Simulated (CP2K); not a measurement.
# GFN1-xTB run of H3PO (SMILES O=[PH3])

What is the energy change on altering one bond length of H3PO at GFN1-xTB? 

The results are computed with CP2K 2026.2.

1 further run of the same task is left out (set aside as unsound or not needed).

**1. The molecule**

H3PO has 5 atoms, charge 0, and is taken as a singlet. As SMILES, `O=[PH3]`. Geometry: relaxed at GFN2-xTB.

Bond lengths: O1–P2 1.453 Å, P2–H3 1.388 Å, P2–H4 1.387 Å, P2–H5 1.387 Å. Angles: O1–P2–H3 115.2°, O1–P2–H4 115.3°, O1–P2–H5 115.2°, H3–P2–H4 103.2°, H3–P2–H5 103.0°, H4–P2–H5 103.2°.

**2. Energy and forces at GFN1-xTB**

Contents of qs.inp:

```
&GLOBAL
   PROJECT qs
   RUN_TYPE ENERGY_FORCE
   PRINT_LEVEL MEDIUM
&END GLOBAL
&FORCE_EVAL
   METHOD QUICKSTEP
   &DFT
      &QS
         METHOD XTB
         EPS_DEFAULT 1.0E-10
         &XTB
            GFN_TYPE TBLITE
            &TBLITE
               METHOD GFN1
            &END TBLITE
            CHECK_ATOMIC_CHARGES F
         &END XTB
      &END QS
      &POISSON
         PERIODIC NONE
         POISSON_SOLVER ANALYTIC
      &END POISSON
      &SCF
         SCF_GUESS ATOMIC
         EPS_SCF 1.0E-06
         MAX_SCF 150
         ADDED_MOS 8
         &DIAGONALIZATION
            ALGORITHM STANDARD
         &END DIAGONALIZATION
         &MIXING
            METHOD DIRECT_P_MIXING
            ALPHA 0.4
         &END MIXING
      &END SCF
      &PRINT
         &MOMENTS
            PERIODIC F
            REFERENCE COM
            MAX_MOMENT 1
         &END MOMENTS
         &MO ON
            ENERGIES T
            OCCUPATION_NUMBERS T
            NDIGITS 6
            &EACH
               QS_SCF 0
            &END EACH
            ADD_LAST NUMERIC
         &END MO
         &HIRSHFELD OFF
         &END HIRSHFELD
      &END PRINT
   &END DFT
   &SUBSYS
      &CELL
         ABC 14.2 14 14
         PERIODIC NONE
      &END CELL
      &COORD
         UNIT bohr
         O     -2.6115259    -0.6203404     1.0071295
         P     -0.1105679    -0.0276845     0.0425755
         H      1.5251224     1.0674307     1.7752087
         H      1.2541356    -2.0755240    -0.8596175
         H     -0.0571642     1.6561182    -1.9652963
      &END COORD
      &TOPOLOGY
         &CENTER_COORDINATES
         &END CENTER_COORDINATES
      &END TOPOLOGY
   &END SUBSYS
   &PRINT
      &FORCES ON
      &END FORCES
   &END PRINT
&END FORCE_EVAL
```

Launch:

```
$ OMP_NUM_THREADS=1 cp2k.psmp -i qs.inp > qs.out 2>&1
```

The log of the run:

```text
CP2K| version string:                                       CP2K version 2026.2
[...]
 GLOBAL| Method name                                                        CP2K
[...]
 GLOBAL| Run type                                                   ENERGY_FORCE
[...]
                             - Atoms:                                          5
[...]
                             - Spherical basis functions:                     19
[...]
 Number of electrons:                                                         14
[...]
  *** SCF run converged in    18 steps ***
[...]
  Fermi energy:                                                -0.19477890808898
[...]
 TB_DIPOLE| Moment [Debye]          2.94564135       0.69675709      -1.13650378
 TB_DIPOLE| Derivative [a.u.]       0.00000000       0.00000000       0.00000000
[...]
 ENERGY| Total FORCE_EVAL ( QS ) energy [hartree]             -9.021579972498785
 FORCES| Atomic forces [hartree/bohr]
 FORCES|   Atom     x               y               z               |f|
 FORCES|      1 -2.18978904E-02 -5.23205804E-03  8.44304042E-03   2.40453107E-02
 FORCES|      2  3.90739813E-02  9.54059193E-03 -1.48660474E-02   4.28812112E-02
 FORCES|      3 -7.26831024E-03 -3.65217150E-03 -3.03732123E-03   8.68285729E-03
 FORCES|      4 -6.49892709E-03  4.20263599E-03  3.48616243E-03   8.48831732E-03
 FORCES|      5 -3.40885365E-03 -4.85899838E-03  5.97416575E-03   8.42144909E-03
 FORCES| Sum    -1.42247325E-16 -1.04083409E-17 -6.33174069E-17
 FORCES| Total atomic force                                       1.56050405E-16
[...]
```

It took 0.22 s on 1 thread of Arm Neoverse V2, shared host.

**3. The distorted shape, same level**

Contents of job.inp:

```
&GLOBAL
  PROJECT job
  RUN_TYPE ENERGY_FORCE
  PRINT_LEVEL MEDIUM
&END GLOBAL
&FORCE_EVAL
  METHOD QS
  &DFT
    &QS
      METHOD XTB
      EPS_DEFAULT 1.0E-10
      &XTB
        GFN_TYPE TBLITE
        &TBLITE
          METHOD GFN1
        &END TBLITE
        CHECK_ATOMIC_CHARGES F
      &END XTB
    &END QS
    &POISSON
      PERIODIC NONE
      POISSON_SOLVER ANALYTIC
    &END POISSON
    &SCF
      SCF_GUESS ATOMIC
      EPS_SCF 1.0E-06
      MAX_SCF 150
      ADDED_MOS 8
      &DIAGONALIZATION
        ALGORITHM STANDARD
      &END DIAGONALIZATION
      &MIXING
        METHOD DIRECT_P_MIXING
        ALPHA 0.4
      &END MIXING
    &END SCF
    &PRINT
      &MOMENTS
        PERIODIC F
        REFERENCE COM
        MAX_MOMENT 1
      &END MOMENTS
      &MO ON
        ENERGIES T
        OCCUPATION_NUMBERS T
        NDIGITS 6
        &EACH
          QS_SCF 0
        &END EACH
        ADD_LAST NUMERIC
      &END MO
      &HIRSHFELD OFF
      &END HIRSHFELD
    &END PRINT
  &END DFT
  &SUBSYS
    &CELL
      ABC 14.1 14 14
      PERIODIC NONE
    &END CELL
    &COORD
      UNIT bohr
      O     -2.3615133    -0.5610956     0.9107063
      P     -0.1105679    -0.0276845     0.0425755
      H      1.5251224     1.0674307     1.7752087
      H      1.2541356    -2.0755240    -0.8596175
      H     -0.0571642     1.6561182    -1.9652963
    &END COORD
    &TOPOLOGY
      &CENTER_COORDINATES
      &END CENTER_COORDINATES
    &END TOPOLOGY
  &END SUBSYS
  &PRINT
    &FORCES ON
    &END FORCES
  &END PRINT
&END FORCE_EVAL
```

Launch:

```
$ OMP_NUM_THREADS=1 cp2k.psmp job.inp > job.out
```

The log of the run:

```text
CP2K| version string:                                       CP2K version 2026.2
[...]
 GLOBAL| Method name                                                        CP2K
[...]
 GLOBAL| Run type                                                   ENERGY_FORCE
[...]
                             - Atoms:                                          5
[...]
                             - Spherical basis functions:                     19
[...]
 Number of electrons:                                                         14
[...]
  *** SCF run converged in    16 steps ***
[...]
  Fermi energy:                                                -0.18185224632945
[...]
 TB_DIPOLE| Moment [Debye]          2.26281932       0.53459045      -0.87327193
 TB_DIPOLE| Derivative [a.u.]       0.00000000       0.00000000       0.00000000
[...]
 ENERGY| Total FORCE_EVAL ( QS ) energy [hartree]             -8.976783643288979
 FORCES| Atomic forces [hartree/bohr]
 FORCES|   Atom     x               y               z               |f|
 FORCES|      1 -3.18295512E-01 -7.54890282E-02  1.22758280E-01   3.49399803E-01
 FORCES|      2  3.21233343E-01  7.64144678E-02 -1.23691106E-01   3.52603915E-01
 FORCES|      3 -2.16910010E-03 -2.03960101E-03 -3.65053358E-03   4.71077095E-03
 FORCES|      4 -1.55574534E-03  4.02121189E-03  1.36622013E-03   4.52294662E-03
 FORCES|      5  7.87015136E-04 -2.90705050E-03  3.21713950E-03   4.40684945E-03
 FORCES| Sum    -1.59594560E-16  4.72712147E-17  1.51788304E-17
 FORCES| Total atomic force                                       1.67138829E-16
[...]
```

It took 0.22 s on 1 thread of Arm Neoverse V2, shared host.

**4. What came out**

At GFN1-xTB:

| quantity | value |
| --- | --- |
| first shape: total energy | -9.02158 Eh |
| first shape: dipole moment (from atomic charges alone) | 3.23 D |
| first shape: HOMO energy | -13.59 eV |
| first shape: LUMO energy | -4.37 eV |
| first shape: HOMO–LUMO gap | 9.22 eV |
| first shape: largest force on an atom | 2.205 eV/Å |
| distorted shape: total energy | -8.97678 Eh |
| distorted shape: dipole moment (from atomic charges alone) | 2.48 D |
| distorted shape: HOMO energy | -13.41 eV |
| distorted shape: LUMO energy | -4.02 eV |
| distorted shape: HOMO–LUMO gap | 9.39 eV |
| distorted shape: largest force on an atom | 18.132 eV/Å |
| energy change with the O1–P2 bond shortened from 1.453 to 1.307 Å | 1.219 eV |

With the O1–P2 bond shortened from 1.453 to 1.307 Å the energy rises by 1.22 eV (118 kJ/mol). The first shape isn't relaxed at this level, so the change isn't measured from a minimum. The largest force (first shape) is 2.21 eV/Å: the shape isn't a stationary point for this species at this level. The dipole (first shape) comes from point charges on the atoms alone, without atomic dipoles, so it is partial. The dipole (distorted shape) comes from point charges on the atoms alone, without atomic dipoles, so it is partial.
